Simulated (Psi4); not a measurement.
# MP2/cc-pVDZ run of C4H6 (1-butyne)

What is the vertical ionisation energy of C4H6 (1-butyne) at MP2/cc-pVDZ? 

The calculation is run with Psi4 1.11.

## 1. The structure to begin with

C4H6: 10 atoms, total charge 0, spin state singlet. As SMILES, `C#CCC`. The shape is that of a PBE0-D4/def2-TZVP optimisation.

Bond lengths: C1–C2 1.201 Å, C2–C3 1.453 Å, C3–C4 1.526 Å, C1–H5 1.064 Å, C3–H6 1.095 Å, C3–H7 1.095 Å, C4–H8 1.092 Å, C4–H9 1.091 Å, C4–H10 1.091 Å. Some angles: C1–C2–C3 178.8°, C2–C3–C4 112.8°, C2–C1–H5 179.7°, C2–C3–H6 108.8°, C2–C3–H7 108.8°, C4–C3–H6 110.0°, C4–C3–H7 110.0°, C3–C4–H8 110.4°, C3–C4–H9 110.8°, C3–C4–H10 110.8°.

## 2. A single-point energy at MP2/cc-pVDZ

job.json reads:

```json
{
  "schema_name": "qcschema_input",
  "schema_version": 1,
  "molecule": {
    "schema_name": "qcschema_molecule",
    "schema_version": 2,
    "symbols": ["C", "C", "C", "C", "H", "H", "H", "H", "H", "H"],
    "geometry": [-1.34312284, 3.17513673, -2.61033539, -0.11036001, 1.68066572, -1.42952112, 1.33303171, -0.15057338, 0.02195862, -0.33444373, -1.8705643, 1.628377, -2.42595481, 4.50399214, -3.66130657, 2.47196964, -1.28635547, -1.2799304, 2.67428372, 0.86163952, 1.22966369, 0.82359934, -3.21313912, 2.68350558, -1.44242795, -0.76834375, 2.97342737, -1.64657506, -2.9324581, 0.44416123],
    "molecular_charge": 0,
    "molecular_multiplicity": 1,
    "fix_symmetry": "c1",
    "fix_com": true,
    "fix_orientation": true
  },
  "driver": "energy",
  "model": {
    "method": "mp2",
    "basis": "cc-pVDZ"
  },
  "keywords": {
    "puream": true,
    "e_convergence": 1e-09,
    "d_convergence": 1e-08,
    "scf_type": "pk",
    "num_frozen_docc": 4,
    "mp2_type": "conv"
  }
}
```

Command:

```sh
psi4 --qcschema job.json -n 1 --memory 1600MB
```

stdout:

```text
[...]
  Running in c1 symmetry.
[...]
  Nuclear repulsion =  103.209979327237903
[...]
  Multiplicity = 1
[...]
  Nalpha       = 15
  Nbeta        = 15
[...]
    Number of basis functions: 86
[...]
   @RHF iter   1:  -154.81800741004344   -8.27024e-01   4.20019e-03 DIIS/ADIIS
[...]
   @RHF iter  12:  -154.91152112068599   -3.02123e-11   9.40197e-09 DIIS
[...]
    Orbital Energies [Eh]
    ---------------------
    Doubly Occupied:
       1A    -11.255495     2A    -11.233367     3A    -11.231265
       4A    -11.222895     5A     -1.081502     6A     -0.992941
       7A     -0.874339     8A     -0.712328     9A     -0.639539
      10A     -0.626524    11A     -0.551293    12A     -0.521931
      13A     -0.511475    14A     -0.380128    15A     -0.379182
[...]
  @RHF Final Energy:  -154.91152112068599
   => Energetics <=
    Nuclear Repulsion Energy =            103.2099793272379031
    One-Electron Energy =                -411.8145924793500399
    Two-Electron Energy =                 153.6930920314261755
    Total Energy =                       -154.9115211206859897
[...]
 Multipole Moments:
 ------------------------------------------------------------------------------------
     Multipole            Electronic (a.u.)      Nuclear  (a.u.)        Total (a.u.)
 ------------------------------------------------------------------------------------
 L = 1.  Multiply by 2.5417464519 to convert [e a0] to [Debye]
 Dipole X            :          2.3905122           -2.2744743            0.1160378
 Dipole Y            :        -14.3749945           14.1733238           -0.2016707
 Dipole Z            :         12.1107688          -11.9476044            0.1631643
 Magnitude           :                                                    0.2841803
[...]
	SCS-MP2 Total Energy (a.u.)        :  -155.44670996105947
	SOS-MP2 Total Energy (a.u.)        :  -155.44509093580319
	SCSN-MP2 Total Energy (a.u.)       :  -155.13678100664069
[...]
	SOS-PI-MP2 Total Energy (a.u.)     :  -155.48613476773528
[...]
	MP2 Total Energy (a.u.)            :  -155.44994801157208
[...]
```

The result, in JSON:

```text
{
 "driver": "energy",
 "model": {
  "method": "mp2",
  "basis": "cc-pVDZ"
 },
 "success": true,
 "return_result": -155.44994801157208,
 "properties": {
  "calcinfo_nbasis": 86,
  "calcinfo_nmo": 86,
  "calcinfo_nalpha": 15,
  "calcinfo_nbeta": 15,
  "calcinfo_natom": 10,
  "nuclear_repulsion_energy": 103.2099793272379,
  "return_energy": -155.44994801157208,
  "scf_one_electron_energy": -411.81459247935004,
  "scf_two_electron_energy": 153.69309203142618,
  "scf_dipole_moment": [0.11603782678832486, -0.2016706660046772, 0.16316434478798847],
  "scf_total_energy": -154.911521120686,
  "scf_iterations": 12,
  "mp2_same_spin_correlation_energy": -0.1279885715651556,
  "mp2_opposite_spin_correlation_energy": -0.4104383193209294,
  "mp2_singles_energy": 0.0,
  "mp2_doubles_energy": -0.538426890886085,
  "mp2_correlation_energy": -0.5384268908860861,
  "mp2_total_energy": -155.44994801157208
 }
}
```

It took 5.7 s on 1 thread of Intel Xeon Platinum 8488C (Sapphire Rapids), shared host; peak memory 0.41 GiB.

## 3. The doublet cation

calc.dat reads:

```
memory 1600 MB

molecule {
  1 2
  C     -0.710750     1.680210    -1.381330
  C     -0.058400     0.889370    -0.756470
  C      0.705410    -0.079680     0.011620
  C     -0.176980    -0.989860     0.861700
  H     -1.283760     2.383410    -1.937480
  H      1.308110    -0.680710    -0.677310
  H      1.415170     0.455960     0.650710
  H      0.435830    -1.700320     1.420050
  H     -0.763300    -0.406590     1.573470
  H     -0.871330    -1.551790     0.235040
  symmetry c1
}

set basis cc-pVDZ
set reference uhf
set puream true
set e_convergence 1e-09
set d_convergence 1e-08
set scf_type pk
set num_frozen_docc 4
set mp2_type conv
set maxiter 100

e_tot, wfn = energy('mp2', return_wfn=True)
```

Command:

```sh
psi4 -i calc.dat -o calc.out -n 1
```

calc.out:

```text
[...]
  Running in c1 symmetry.
[...]
  Nuclear repulsion =  103.209979251937085
[...]
  Multiplicity = 2
[...]
  Nalpha       = 15
  Nbeta        = 14
[...]
    Number of basis functions: 86
[...]
   @UHF iter   1:  -154.47864385515237   -4.87661e-01   3.43003e-03 ADIIS/DIIS
[...]
   @UHF iter  29:  -154.58503819301762   -7.22849e-10   9.90942e-09 DIIS
[...]
   @S^2 Observed:                7.557814737E-01
[...]
    Orbital Energies [Eh]
    ---------------------
    Alpha Occupied:
       1A    -11.591739     2A    -11.578068     3A    -11.477505
       4A    -11.409021     5A     -1.408957     6A     -1.267667
       7A     -1.089560     8A     -1.011783     9A     -0.890151
      10A     -0.858611    11A     -0.778849    12A     -0.754768
      13A     -0.710511    14A     -0.687043    15A     -0.685887
    Alpha Virtual:
      16A     -0.097620    17A     -0.070206    18A     -0.000496
      19A      0.019223    20A      0.070237    21A      0.073141
      22A      0.116410    23A      0.125894    24A      0.167713
      25A      0.200612    26A      0.246687    27A      0.349536
[...]
  @UHF Final Energy:  -154.58503819301762
   => Energetics <=
    Nuclear Repulsion Energy =            103.2099792519370851
    One-Electron Energy =                -404.1345918695848809
    Two-Electron Energy =                 146.3395744246301433
    Total Energy =                       -154.5850381930176241
  UHF NO Occupations:
  HONO-2 :   13  A 1.9994101
  HONO-1 :   14  A 1.9987657
[...]
 Multipole Moments:
 ------------------------------------------------------------------------------------
     Multipole            Electronic (a.u.)      Nuclear  (a.u.)        Total (a.u.)
 ------------------------------------------------------------------------------------
 L = 1.  Multiply by 2.5417464519 to convert [e a0] to [Debye]
 Dipole X            :         -0.7437013            0.5010480           -0.2426532
 Dipole Y            :          4.1637039           -3.1222669            1.0414370
 Dipole Z            :         -3.5043460            2.6319592           -0.8723868
 Magnitude           :                                                    1.3800472
[...]
	SCS-MP2 Total Energy (a.u.)        :  -155.06769993341470
	SOS-MP2 Total Energy (a.u.)        :  -155.06740670862470
	SCSN-MP2 Total Energy (a.u.)       :  -154.78250224778617
[...]
	SOS-PI-MP2 Total Energy (a.u.)     :  -155.10451197905601
[...]
	MP2 Total Energy (a.u.)            :  -155.06828638299470
[...]
```

It took 7.5 s on 1 thread of Intel Xeon Platinum 8488C (Sapphire Rapids), shared host; peak memory 0.41 GiB.

## 4. What came out

Level: MP2/cc-pVDZ, 4 core orbitals frozen.

| quantity | value |
| --- | --- |
| singlet C4H6: total energy | -155.44995 Eh |
| singlet C4H6: HOMO energy (Hartree–Fock orbitals) | -10.32 eV |
| singlet C4H6: LUMO energy (Hartree–Fock orbitals) | 4.78 eV |
| singlet C4H6: HOMO–LUMO gap (Hartree–Fock orbitals) | 15.10 eV |
| singlet C4H6: correlation energy (4 core orbitals frozen) | -538.4 mEh |
| doublet cation: total energy | -155.06829 Eh |
| doublet cation: HOMO energy (Hartree–Fock orbitals) (highest over α and β) | -18.27 eV |
| doublet cation: LUMO energy (Hartree–Fock orbitals) (lowest over α and β) | -7.53 eV |
| doublet cation: correlation energy (4 core orbitals frozen) | -483.2 mEh |
| doublet cation: ⟨S²⟩ of the reference determinant | 0.756 |
| vertical ionisation energy (to the doublet cation) | 10.386 eV |

What this shows: Removing an electron at fixed nuclei costs 10.39 eV (1002 kJ/mol).
